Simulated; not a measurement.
# CHP (singlet): the correlation ladder at scale of all distances = 1.526, 6-31G

Aim: climb from Hartree-Fock through coupled cluster and multireference methods for CHP (singlet) at one geometry and basis, and see what each rung misses.

The runs use an electronic-structure code, Gaussian basis; 6-31G, core rule «outside noble gas», up to 6 orbitals frozen.

The runs, in order: UHF; CCSD(T) on RHF; CCSD(T) on UHF; BCCD(T) on RHF; CISD; CCSDT(Q) on RHF; CCSDT(Q) on UHF; CISDTQ; CCSDTQ on RHF; CASSCF and MRCISD+Q, 2 electrons in 2 orbitals; CASSCF and NEVPT2, 2 electrons in 2 orbitals; CASSCF and MRCISD+Q, 10 electrons in 9 orbitals; CASSCF and NEVPT2, 10 electrons in 9 orbitals; Full CI.

24 further runs of the same task are left out: 7 for a known fault of the program, 13 that didn't finish, 4 set aside as unsound or not needed.

### Step 1. What is computed

The geometry derives from a PBE0/def2-TZVP stationary point (not a proven minimum). All distances are scaled together.

3 atoms, charge 0, spin multiplicity 1.

Atoms are counted from 1 here; the program's logs count them from 0.

No contacts short enough for the rule that draws bonds.

### Step 2. UHF

in.yaml reads:

```yaml
crystal:
  periodic: [false, false, false]
  atoms:
    - {symbol: C, position_ang: [0.000000, 0.000000, -2.345767]}
    - {symbol: P, position_ang: [0.000000, 0.000000, 0.089271]}
    - {symbol: H, position_ang: [0.000000, 0.000000, 2.256496]}
basis:
  gaussian: {orbitals: 6-31G}
magnetization: {spin_polarized: true, initial_magnetization: 0}
hamiltonian: {xc: hf}
output: {orbitals: {seedname: orbitals}}
```

The run is started by

```console
$ dft run in.yaml --threads 1 --pin off --events-out ev --progress --plain --max-ram 2393MiB
```

Further steps of the session: CCSD(T) on RHF; CCSD(T) on UHF; BCCD(T) on RHF; CISD; CCSDT(Q) on RHF; CCSDT(Q) on UHF; CISDTQ; CCSDTQ on RHF; CASSCF and MRCISD+Q, 2 electrons in 2 orbitals; CASSCF and NEVPT2, 2 electrons in 2 orbitals; CASSCF and MRCISD+Q, 10 electrons in 9 orbitals; CASSCF and NEVPT2, 10 electrons in 9 orbitals; Full CI.

Before running them: what should the planned runs give, taken together? Wanted: FCI from the RHF energy; RMP2 from FCI; UMP2 from FCI; RCCSD from FCI; RCCSD(T) from FCI; UCCSD(T) from FCI; RCCSDT(Q) from FCI; UCCSDT(Q) from FCI; NEVPT2 valence from FCI.

**Answer**, as computed:

```
                         quantity                      value
          FCI from the RHF energy                 -7.6647 eV
                    RMP2 from FCI               +27.7 kJ/mol
                    UMP2 from FCI              +163.5 kJ/mol
                   RCCSD from FCI               +67.9 kJ/mol
                RCCSD(T) from FCI               -37.2 kJ/mol
                UCCSD(T) from FCI               +31.5 kJ/mol
               RCCSDT(Q) from FCI                +6.2 kJ/mol
               UCCSDT(Q) from FCI                +7.9 kJ/mol
          NEVPT2 valence from FCI               +36.3 kJ/mol
        MRCISD+Q valence from FCI                +1.7 kJ/mol
levels within 1 kcal/mol (43 meV)  RCCSDTQ, MRCISD+Q valence
                    T1 diagnostic                      0.048
   effectively unpaired electrons                       2.60
```

In words: RCCSD(T) misses by -37.2 kJ/mol, 5.0 % of the correlation energy. CCSD(T) misses by -37.2 kJ/mol on the restricted determinant and by +31.5 kJ/mol on the unrestricted one; the two need not hold the same state or core. RCCSD(T), BCCD(T), RCCSDT fall below full CI, which methods that aren't variational can do. The occupations show strong static correlation (2.6 unpaired electrons where one determinant has 0). Of the multireference levels listed MRCISD+Q valence comes nearest in total energy (+1.7 kJ/mol), which doesn't show that its space is the better one. Coupled cluster took another determinant than the lowest Hartree-Fock one. These misses are within one basis, not against nature.

Cost: 14 timed runs behind this (inputs of 3 atoms) needed 0.54 s to 5.8 min of wall time each (median 3.3 s), on one thread of Arm Neoverse V2. Of these: BCCD(T)/6-31G, 1.7 s; CCSD(T)/6-31G (2 runs), 1.6 to 3.5 s each; CCSDT(Q)/6-31G (2 runs), 3 to 11 s each; CCSDTQ/6-31G, 1.9 min. This isn't a like-for-like benchmark. The hosts were shared, so the times are rough. The program was a development build.
